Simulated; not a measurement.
Start from `COCN` and change one atom or group to get `COC(N)N`.

PBE0-D4/def2-TZVP geometries, multiplicity 1. Each molecule was computed in one conformer, which needn't be the lowest.

| property | `COCN` |
| --- | --- |
| HOMO–LUMO gap (B3LYP/def2-TZVPP) / eV | 7.71 |
| LUMO energy (PBE/def2-TZVPP) / eV | 0.24 |
| HOMO energy (ωB97M-V/def2-TZVPP) / eV | -9.67 |
| HOMO–LUMO gap (PBE0/def2-TZVPP) / eV | 8.31 |
| HOMO energy (PBE0/def2-TZVPP) / eV | -7.24 |
| size of the dipole moment (B3LYP/def2-TZVPP) / D | 1.39 |

Q: Give the same properties after the change, and the shifts. (Estimate.)

A: The calculation gave: 
| property | `COC(N)N` | shift |
| --- | --- | --- |
| HOMO–LUMO gap (B3LYP/def2-TZVPP) / eV | 7.76 | 0.05 |
| LUMO energy (PBE/def2-TZVPP) / eV | 0.32 | 0.08 |
| HOMO energy (ωB97M-V/def2-TZVPP) / eV | -9.66 | 0.01 |
| HOMO–LUMO gap (PBE0/def2-TZVPP) / eV | 8.37 | 0.06 |
| HOMO energy (PBE0/def2-TZVPP) / eV | -7.22 | 0.02 |
| size of the dipole moment (B3LYP/def2-TZVPP) / D | 0.24 | -1.15 |

Dipoles are sizes alone; their direction can turn.

B3LYP here is the variant with VWN-RPA as its local correlation; programs differ in this.

Positive LUMOs are unbound, so they and the gaps depend on the basis.

Wall-clock times of runs on species here (11 to 13 atoms): PBE0-D4/def2-TZVPP single point (2 runs), 1.9 to 2.6 s each; wB97M-V/def2-TZVPP single point (2 runs), 6.5 to 9 s each; PBE0-D4/def2-TZVP relaxation (2 runs), 17 to 19 s each. They ran on 2 to 4 threads of AMD EPYC 7R13 or Intel Xeon Platinum 8488C. The hosts were shared, so the times are rough. The program was a development build.
